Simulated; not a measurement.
Born–Oppenheimer molecular dynamics of BH₈NSi (11 atoms, charge 0, multiplicity 1). It starts at the highest image of a converged band. Of that band: Neighbouring images differ by up to 1.7 eV, so the band resolves the path poorly. A vibrational analysis at the climbing image gives one clearly imaginary mode, 1366i cm⁻¹: a first-order saddle point.

Computed with an electronic-structure code, RKS r2SCAN-D4/6-31G*.

```
ensemble                      : NVE (velocity Verlet)
time step                     : 0.5 fs
steps asked                   : 200
starting velocities drawn for : 100 K
seed                          : 11605
```

First frame:

```xyz
11
Properties=species:S:1:pos:R:3
B 0.201 0.342 0.491
N -0.140 -0.465 1.801
H -0.924 -1.103 1.781
H 0.623 -0.768 2.391
H 1.378 0.506 0.302
H -0.511 0.092 -0.447
Si -0.366 2.480 0.732
H -1.815 2.822 0.858
H 0.375 3.308 1.732
H 0.089 2.877 -0.628
H -0.368 0.882 1.633
```

**Question.** What does the run give?

**Answer.** The run went to its last step.

```
steps done                                               : 200
time covered                                             : 100 fs
mean temperature over the second half                    : 1537 K
spread of the potential energy over the second half      : 6.2 meV per atom
mean potential energy of the second half above the start : -152.0 meV per atom
```

The conserved energy stayed within 0.15 meV per atom of its start (net change 0.023 meV per atom), so the integration is sound. The kinetic energy rose, since the run started high on the potential surface and went downhill. It ends in pieces (BH4N + H4Si), so much of that is their flight and rotation, not heat. A run of 0.1 ps of so small a system gives no equilibrium averages. The orbitals stay closed-shell, which can raise the energy where a bond breaks towards radicals; this wasn't checked here.

**Question.** What happens to the structure?

**Answer.** Between its relaxed ends the band would form B1–Si7, N2–H11 and break Si7–H11. These pairs go: B1–Si7 2.22 → 5.54 Å, N2–H11 1.38 → 7.05 Å, Si7–H11 1.83 → 1.40 Å. In the last frame they stand as before the step (other bonds may differ from the relaxed reactants and products). Also parted: B1–H11 1.39 → 6.19 Å. It ends as BH4N + H4Si. Pairs count as bonded within 1.25 times the sum of covalent radii (0.12 Å more for H–H). The details hang on the random start.

**Question.** How do temperature and energy run in time?

**Answer.** 
```json
{"time (fs)": "0", "T (K)": "100", "potential energy less start (eV)": "0.000", "conserved less start (meV/atom)": "0.00"}
{"time (fs)": "8", "T (K)": "239", "potential energy less start (eV)": "-0.161", "conserved less start (meV/atom)": "0.04"}
{"time (fs)": "16", "T (K)": "591", "potential energy less start (eV)": "-0.573", "conserved less start (meV/atom)": "-0.12"}
{"time (fs)": "24", "T (K)": "971", "potential energy less start (eV)": "-1.014", "conserved less start (meV/atom)": "-0.11"}
{"time (fs)": "32", "T (K)": "1217", "potential energy less start (eV)": "-1.299", "conserved less start (meV/atom)": "0.02"}
{"time (fs)": "40", "T (K)": "1465", "potential energy less start (eV)": "-1.588", "conserved less start (meV/atom)": "0.03"}
{"time (fs)": "48", "T (K)": "1419", "potential energy less start (eV)": "-1.534", "conserved less start (meV/atom)": "0.07"}
{"time (fs)": "56", "T (K)": "1468", "potential energy less start (eV)": "-1.591", "conserved less start (meV/atom)": "0.09"}
{"time (fs)": "64", "T (K)": "1523", "potential energy less start (eV)": "-1.656", "conserved less start (meV/atom)": "0.03"}
{"time (fs)": "72", "T (K)": "1541", "potential energy less start (eV)": "-1.676", "conserved less start (meV/atom)": "0.06"}
{"time (fs)": "80", "T (K)": "1413", "potential energy less start (eV)": "-1.527", "conserved less start (meV/atom)": "0.06"}
{"time (fs)": "88", "T (K)": "1617", "potential energy less start (eV)": "-1.765", "conserved less start (meV/atom)": "-0.06"}
{"time (fs)": "96", "T (K)": "1527", "potential energy less start (eV)": "-1.660", "conserved less start (meV/atom)": "0.02"}
```

Time of the run: 3.9 min on 1 thread of AMD EPYC 9R45 96-Core Processor (Zen 5), on a shared host, peak memory 0.15 GiB.
